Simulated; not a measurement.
**Loss of HCl: C3H7Cl → C3H6 + HCl**

Species: C3H7Cl (2-chloropropane) `CC(C)Cl`, singlet; C3H6 (propene) `C=CC`, singlet; HCl (hydrogen chloride), singlet. 

Shapes, held fixed at every level: PBE0-D4/def2-TZVP. Programs: an electronic-structure code. The zero-point and thermal change to 298 K, harmonic and unscaled (PBE0-D4/def2-TZVP), is -15.9 kJ/mol.

Problem. Estimate the reaction enthalpy at 298 K.

Solution. From tabulated heats of formation (Active Thermochemical Tables, CRC Handbook of Chemistry and Physics), ΔH(298 K) = +73.1 kJ/mol. Nearest: CCSD/def2-SVP (-0.3); farthest: r2SCAN0-D4/def2-TZVPP (+16.2). 7 of 8 levels lie within 10 kJ/mol. The heats of C3H7Cl come from older tables and can be uncertain by 10 kJ/mol or more. The CBS estimate extrapolates MP2 from def2-TZVPP and def2-QZVPP and adds CCSD(T) − MP2 in the triple-zeta set, cores frozen. Core time is wall time times threads, on shared x86 and Arm servers, and rough.

```csv
level,kind,ΔH (kJ/mol),computed − measured,core time (all species)
BHLYP-D4/def2-TZVPP,global hybrid,+77.6,+4.5,11 s
r2SCAN0-D4/def2-TZVPP,global hybrid,+89.3,+16.2,19 s
wB97M-V/def2-TZVPP,range-separated hybrid,+79.2,+6.1,40 s
B2PLYP/def2-TZVPP,double hybrid,+66.6,-6.5,19 s
MP2/def2-TZVPP,perturbation theory,+83.1,+10.0,–
CCSD/def2-SVP,coupled cluster or CI,+72.8,-0.3,–
CCSD(T)/def2-TZVPP,coupled cluster or CI,+72.0,-1.1,14 min
CCSD(T)/CBS estimate,coupled cluster or CI,+75.8,+2.7,15 min
```

Time and hardware: 21 of the runs behind this (inputs of 2 to 11 atoms) needed 0.1 s to 6.8 min of wall time each (median 1.8 s), on 2 threads of Arm Neoverse V1 (where recorded). Among them: CCSD(T)/def2-SVP single point (3 runs), 0.1 to 4.8 s each; PBE0-D4/def2-TZVP vibrational analysis (3 runs), 1.5 s to 3.4 min each. Each time covers all that its run computed. Some hosts were shared, so the times are rough. The program was a development build.
